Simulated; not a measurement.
Input file:

```yaml
crystal:
  periodic: [false, false, false]
  atoms:
    - {symbol: B, position_ang: [0.050000, 0.300000, 4.116000]}
    - {symbol: Cl, position_ang: [0.000000, 0.000000, 3.816000]}
basis:
  gaussian: {orbitals: STO-3G}
magnetization: {spin_polarized: false, initial_magnetization: 2}
correlation: {active_space: {window: {electrons: 8, orbitals: 5}, fixed_orbitals: true}}
output: {forces: true}
```

```sh
$ dft run in.yaml --threads 1 --pin off --events-out ev --progress --plain --max-ram 2393MiB
```

**Question.** One thing in this input was set wrong on purpose, beside settings that are merely unusual. What is the gravest fault, and what does the program do?

**Answer.** Atoms on top of each other. How the run ends: converged.
```
160 factors; integrals over basis functions are off by at most 2.9e-5 eV
mean field evaluation 1: about -12576.2049 eV, gradient 1.8e1 eV
mean field evaluation 2: about -12576.4550 eV, gradient 1.8e1 eV
mean field evaluation 4: about -12577.3182 eV, gradient 7.8e-1 eV
mean field evaluation 8: about -12577.3221 eV, gradient 4.9e-5 eV
a density is far from that of the atoms, so the factors are made again for it
172 factors; integrals over basis functions are off by at most 1.5e-5 eV
mean field evaluation 16: about -12577.3239 eV, gradient 1.0e-4 eV
mean field -12577.32388717 eV, -462.2081276373 hartree, gradient 3.6e-7 eV, S^2 2.000000; 1 other end points of the search recorded, 0 dependent functions left out
reference -12577.32388717 eV, -462.2081276373 hartree; 12, 10 occupied and 2, 4 virtual orbitals, 172 factors
state -12577.36929855 eV, -462.2097964746 hartree
the calculation of the forces begins
Total energy: -12577.36929855 eV, -462.2097964746 hartree
Atom 0 at     0.050000     0.300000     4.116000 Å, force   302.332860  1813.997159  1813.997159 eV/Å
Atom 1 at     0.000000     0.000000     3.816000 Å, force  -302.332860 -1813.997159 -1813.997159 eV/Å
Dipole moment:    -0.026649    -0.159895    -0.159895 e Å
```

Cost: the run behind this (2 atoms in its input) took 0.15 s (wall time) on one thread of Arm Neoverse V1. The host was shared, and the program was a development build.
